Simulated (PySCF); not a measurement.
## Ionisation of isoxazole

System: isoxazole, `c1cnoc1` (C3H3NO). Non-hydrogen atoms are numbered in `[cH:1]1[cH:2][n:3][o:4][cH:5]1`. These are map numbers, not IUPAC locants.

Computed at ωB97X-D3(BJ)/ma-def2-TZVP // PBE0-D3(BJ)/def2-SVP with PySCF (density fitting, grid level 2). ωB97X-D3(BJ) is ωB97X-V with D3(BJ) in place of VV10. Thermal corrections: PBE0-D3(BJ)/def2-SVP frequencies, unscaled, ideal gas at 298.15 K and 1 bar, quasi-RRHO entropy.

Frontier levels of the parent: HOMO -10.22 eV, LUMO 1.08 eV.

Oxidation to the radical cation:
* Vertical ionisation energy (electronic): 10.21 eV
* Adiabatic ionisation energy (with zero-point energy): 9.89 eV
* Adiabatic, electronic part: 9.97 eV
* Vertical gap at the product's structure: 9.70 eV
* Inner reorganisation energy (four-point): 513 meV
* Relaxation of product / of parent: 239 / 274 meV
* ⟨S²⟩ of the product: 0.779
* Largest spin populations: C1 0.48, N3 0.45, C5 0.28, C2 -0.19
* Largest changes of atomic charge: C5 0.22, C1 0.21, N3 0.21, O4 0.09
* Distances that move most (Å): C1–C5 1.361 → 1.442; N3–O4 1.361 → 1.429; O4–C5 1.332 → 1.276; C1–C2 1.422 → 1.402
* Potential in DMF: 7.29 V absolute, 2.75 V against Fc+/Fc computed at 4.54 V (solvation -23 → -272 kJ/mol)

Solvents are IEF-PCM continua (electrostatics only, gas-phase structures); absolute potentials refer to an electron at rest in vacuum. Fc+/Fc in DMF, 4.54 V, is ωB97X-D3(BJ)/ma-def2-TZVP on PBE0-D3(BJ)/def2-SVP structures with GFN2-xTB thermal terms. Benchmark calculations put it near 5.0 V in acetonitrile and DMSO, so it is about 0.5 V low, and the value against it can read up to that much too high.

Measured values (NIST Chemistry WebBook, evaluated or the median of agreeing entries): vertical ionisation energy 10.20 eV (computed 10.21, difference 0.01); adiabatic ionisation energy 10.00 eV (computed 9.89, difference -0.11).

Structures, frequencies and single points took 4.5 min of wall time on 1 thread of Arm Neoverse V1 (shared host), launched as `OMP_NUM_THREADS=1 python redox_run.py task.json out`.
